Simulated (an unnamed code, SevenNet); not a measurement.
**How the formation enthalpy of K3Sb (P6₃/mmc, No. 194) moves with the method**

No measured value is used here.

Q: Put these levels in order of the formation enthalpy that they give for K3Sb (P6₃/mmc, No. 194), smallest first: LDA (unnamed code), SevenNet-0 (SevenNet), r²SCAN-D4 (unnamed code).

A: r²SCAN-D4 (-0.534 eV/atom), LDA (-0.465 eV/atom), SevenNet-0 (-0.437 eV/atom)

Density-functional levels without +SOC have no spin–orbit coupling, which shifts binding energies of heavy elements. Each level is taken at its own relaxed cell. The unnamed code's density-functional and Hartree–Fock values are scalar-relativistic unless marked +SOC, with PAW data made under PBE.

Machine-learned potentials (SevenNet-0) are trained on DFT data, which may include these solids.
